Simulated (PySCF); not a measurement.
**Calibrating a computed vertical ionisation energy**

Computed at ωB97X-D3(BJ)/ma-def2-TZVP // PBE0-D3(BJ)/def2-SVP with PySCF (density fitting, grid level 2). The prefix ma- adds one diffuse s and one diffuse p function on all atoms but H. ωB97X-D3(BJ) is ωB97X-V with D3(BJ) in place of VV10.

```csv
molecule,computed / eV,measured / eV
"1-butyl radical, `[CH2]CCC` (C4H9•, doublet)",8.28,8.50
"1,2-dimethylhydrazine, `CNNC` (C2H8N2)",8.87,9.01
"2,2-dimethylaziridine, `CC1(C)CN1` (C4H9N)",9.32,9.29
`CC1(C)C=C1` (C5H8),9.41,9.42
"2-butyne, `CC#CC` (C4H6)",9.53,9.79
"1-butene, `C=CCC` (C4H8)",9.71,?
"methylenecyclopropane, `C=C1CC1` (C4H6)",9.71,9.59
"cyclohexane, `C1CCCCC1` (C6H12)",10.65,10.30
`C` (CH4),14.32,13.60
```

Task: Fit a straight line to the complete rows and predict the measured value of 1-butene, `C=CCC` (C4H8).

Result: measured = 1.541 + 0.8387·computed (8 points, rms 0.12 eV, correlation 0.997). At 9.71 this gives 9.68 eV; the measured value is 9.77 eV, so the fit is off by 0.09.

Measured values: NIST Chemistry WebBook, evaluated or the median of agreeing entries.

methane: the gap is larger than usual, and may come from another state, site, conformer or species, from an onset or band maximum that doesn't mark the energy named, from the functional or basis, or from an outlying measurement.

(1-butene) Hardware: 1 thread of Arm Neoverse V1, shared with other jobs. Command: `OMP_NUM_THREADS=1 python redox_run.py task.json out`. Structures, frequencies and single points: 7 min.
